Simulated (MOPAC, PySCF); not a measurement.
C4H6, SMILES `C1[C@H]2C[C@@H]12`, neutral singlet in the gas phase. 

Cartesian coordinates (Å):
SMILES: C1[C@H]2C[C@@H]12
```xyz
10

C      0.0582    -1.6848     2.1878
C      1.3147    -1.3148     1.4678
C      0.8182    -1.4478     0.0643
C      0.0281    -0.6844     1.0777
H     -0.0603    -1.3028     3.1961
H     -0.3760    -2.6709     2.0263
H      2.2139    -0.8565     1.8408
H      0.4492    -2.4136    -0.2795
H      1.3323    -0.8685    -0.6950
H     -0.2554     0.3535     1.0921
```
Charge 0, spin multiplicity 1.

All levels are single points at this geometry (B3LYP-D3(BJ)/def2-TZVP); Pople sets use spherical d functions. Orbital energies aren't observables, and empty levels follow the basis.

```tsv
level	HOMO (eV)	LUMO (eV)	gap (eV)	dipole (D)	vertical IE, Delta-SCF (eV)
B3LYP-D3(BJ)/def2-TZVP in PySCF	-6.79	1.45	8.24	0.72	–
B3LYP/3-21G in PySCF	-6.62	2.88	9.50	0.87	–
B3LYP/6-311+G** in PySCF	-6.80	0.28	7.08	0.72	–
B3LYP/6-31G* in PySCF	-6.50	2.78	9.28	0.77	9.09
M06-2X/6-31G* in PySCF	-7.95	3.97	11.92	0.78	–
PBE/6-31G* in PySCF	-5.51	1.90	7.41	0.78	9.00
SVWN5/6-31G* in PySCF	-5.60	1.71	7.31	0.80	9.17
HF/3-21G in PySCF	-9.64	7.28	16.91	0.89	–
HF/STO-3G in PySCF	-8.36	11.06	19.42	0.65	–
AM1 in MOPAC	-10.00	2.09	12.09	0.56	–
PM3 in MOPAC	-10.14	2.00	12.14	0.59	–
PM6 in MOPAC	-10.07	1.77	11.84	0.57	–
PM7 in MOPAC	-10.21	1.53	11.74	0.60	–
```
